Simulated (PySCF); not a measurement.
Identify the unknown among the candidates.

All candidates are C3H6N2.

- 13C NMR: chemical shifts (computed TMS as zero) by class: 122.3 (1 C), 41.4 (2 C) ppm [GIAO PBE0/pcSseg-1]
- NMR, other nuclei: isotropic shieldings of nuclei other than C and H, by class: 24 (1 N), 238 (1 N) ppm [GIAO PBE0/pcSseg-1]
- 1H NMR: chemical shifts (computed TMS as zero) by class: 2.79 (6 H) ppm [GIAO PBE0/pcSseg-1]
- Couplings: largest of the computed one-bond spin–spin couplings (means over like bonds): 13C–1H +143.1 (×6), 15N–13C -35.6, 15N–13C -20.7, 15N–13C -12.5 (×2) Hz [B3LYP/pcJ-1, spin–dipole term left out for some pairs]
- Rotational structure: rotational constants A, B, C: 9.135, 4.274, 3.038 GHz [GFN2-xTB]
- Dipole: 5.00 D [PBE0/pcSseg-1]

Gas-phase values; electronic properties from PySCF, density fitting. Levels stand in brackets. Geometry: GFN2-xTB; no solvent, vibrations or thermal averaging. NMR classes are plain means over equivalent atoms (diastereotopic ones count apart unless rotation or inversion swaps them), as if these changed places fast.

Task: Which candidate is it?
A. `CN(C)C#N`
B. `C1=NNCC1`
C. `C=N/N=C\C`

Result: A. It is `CN(C)C#N`. Numbering: `[CH3:1][N:2]([CH3:3])[C:4]#[N:5]`. Its formula, C3H6N2, gives 2 degrees of unsaturation: 0 rings and 2 π bonds in the structure found. 3 carbons fall into 2 classes; from least to most shielded: cyano carbon [C4] (122.3 ppm), N-methyl carbon [C1/C3] (41.4 ppm, 2 C). All hydrogens form one class (2.79 ppm): methyl hydrogen. The other shieldings belong to: 24 ppm, cyano nitrogen [N5]; 238 ppm, nitrogen bonded to 3 C [N2]. The couplings run between: +143.1 Hz, N-methyl carbon [C1] and its hydrogen (with 5 like pairs); -35.6 Hz, nitrogen bonded to 3 C [N2] and cyano carbon [C4]; -20.7 Hz, cyano nitrogen [N5] and cyano carbon [C4]; -12.5 Hz, nitrogen bonded to 3 C [N2] and N-methyl carbon [C1] (with 1 like pair). The optimised geometry has point group Cs and is an asymmetric top.

The others, at the same levels:
- `C=N/N=C\C` fails: it has 3 carbon classes against 2; its computed 13C shifts are 123.4 (1 C), 115.2 (1 C), 14.7 (1 C) ppm, 1H shifts are 6.20 (1 H), 6.10 (1 H), 6.05 (1 H), 1.71 (3 H) ppm and rotational constant A is 13.338 GHz (against 9.135 GHz).
- `C1=NNCC1` fails: it has 3 carbon classes against 2; its computed 13C shifts are 136.4 (1 C), 46.9 (1 C), 35.6 (1 C) ppm, 1H shifts are 6.26 (1 H), 4.74 (1 H), 3.53 (2 H), 2.75 (2 H) ppm and rotational constant A is 8.255 GHz (against 9.135 GHz).

Each candidate is one conformer, not necessarily the lowest. Dipoles, sizes and rotational constants follow the conformer. The torsions of the flexible species, by atom-mapped SMILES:
- `[CH2:1]=[N:2]/[N:3]=[CH:4]\[CH3:5]`: C1–N2–N3–C4 -101°

Cost: 6 timed runs behind this (inputs of 11 atoms) took 5.4 to 35 s of wall time each (median 22 s), on one thread of Arm Neoverse V1 (where recorded). For example: PBE0/pcSseg-1 NMR shielding (3 runs), 5.4 to 31 s each; B3LYP/pcJ-1 indirect spin-spin coupling, 12 s. Each time covers all that its run computed. Some hosts were shared with other jobs.
